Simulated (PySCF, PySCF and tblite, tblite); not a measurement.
**trimethylhydrazine (C3H10N2): a path driven as pyramidal inversion, and NMR exchange**

An exercise on one series of results from a longer session: the logs are not shown, and one member is left open.

Programs: PySCF 2.14.0 with density-fitted response routines of our own, and tblite 0.8.0. All values are computed, except where a source is named. Atoms count from 0 throughout.

## The molecule as given

15 atoms, charge 0, multiplicity 1; geometry from: force field or distance geometry start.

Bonds of the start (Å): C0–H5 1.09, C0–H6 1.10, C0–H7 1.09, C0–N1 1.48, C3–H10 1.11, C3–H11 1.10, C3–H9 1.09, C4–H12 1.09, C4–H13 1.11, C4–H14 1.10, N1–H8 1.03, N1–N2 1.45, N2–C3 1.47, N2–C4 1.47.

The first run:

Job settings and geometry (Å):

```
{"job": {"xc": "GFN2-xTB", "basis": "xTB", "kind": "relax"}, "charge": 0, "multiplicity": 1}
C      1.969600    -0.233100     0.445500
N      0.768900    -0.545300    -0.361000
N     -0.380300     0.062500     0.287600
C     -1.567000    -0.779400     0.062500
C     -0.623800     1.374800    -0.334300
H      1.860300    -0.600400     1.470600
H      2.158800     0.849400     0.466100
H      2.841700    -0.706600     0.001000
H      0.695500    -1.573200    -0.361100
H     -1.781400    -0.952300    -0.988100
H     -1.425700    -1.764900     0.546900
H     -2.456000    -0.341900     0.536500
H      0.220200     2.050900    -0.163100
H     -0.784900     1.297400    -1.425600
H     -1.500400     1.870000     0.109000
```

The run is started by

```
$ OMP_NUM_THREADS=1 python ens_run.py task.json out
```

The driver reads the study from task.json and runs its stages one after another.

Among the steps run: GFN2-xTB relaxation, start minimum; Relaxed scan, inversion; Nudged elastic band, leg 1; Saddle search, leg 1; DFT refinement, start: PBE0-D3(BJ)/def2-SVP; Shieldings, start: PBE0/pcSseg-1; Shieldings, saddle of leg 1: PBE0/pcSseg-1; Shieldings, end: PBE0/pcSseg-1; The path in numbers; Shieldings, start: OPBE/pcSseg-1; Single-point energy, saddle of leg 1: OPBE/pcSseg-1; Shieldings, end: OPBE/pcSseg-1; Second level: OPBE/pcSseg-1 + D3(BJ); Shieldings, start: PBE0/pcSseg-1 in chloroform; Single-point energy, saddle of leg 1: PBE0/pcSseg-1 in chloroform; Shieldings, end: PBE0/pcSseg-1 in chloroform; Second level: PBE0/pcSseg-1 + D3(BJ), IEF-PCM chloroform.

One of the session's tables, all rows but one given; the rest of the session is left out.

It belongs to the step «Second level: PBE0/pcSseg-1 + D3(BJ), IEF-PCM chloroform». Barriers by level (kcal/mol; entropies in cal/(mol K)). Zero-point and thermal terms come from xTB in every row. ΔG‡ leaves symmetry out; the rate counts one path; effective ΔG‡, where given, is the barrier that would give that rate by Eyring's equation alone:

```
                                     level   ΔE‡  with zero-point   ΔH‡  ΔG‡ (298 K)  ΔE of reaction
                                  GFN2-xTB  6.16             5.23  5.19         5.05            0.58
                      PBE0-D3(BJ)/def2-SVP     ?                ?     ?            ?               ?
                    PBE0/pcSseg-1 + D3(BJ)  7.21             6.28  6.24         6.09            2.20
PBE0/pcSseg-1 + D3(BJ), IEF-PCM chloroform  8.10             7.17  7.13         6.99            2.14
```

Q: Estimate the row for PBE0-D3(BJ)/def2-SVP from the others.

The run gave: ΔE‡: 6.11; with zero-point: 5.18; ΔH‡: 5.14; ΔG‡ (298 K): 5.00; ΔE of reaction: 2.01. In the column «ΔE‡» it is the lowest.

Cost (inputs of 15 atoms), wall time on one thread of Arm Neoverse V2, for example: PBE0/pcSseg-1 NMR shielding in PySCF (5 runs), 9.5 to 10 s each; OPBE/pcSseg-1 NMR shielding in PySCF (2 runs), 13 to 14 s each. The times give a sense of scale, and aren't a controlled comparison. The hosts were shared, so the times are rough.
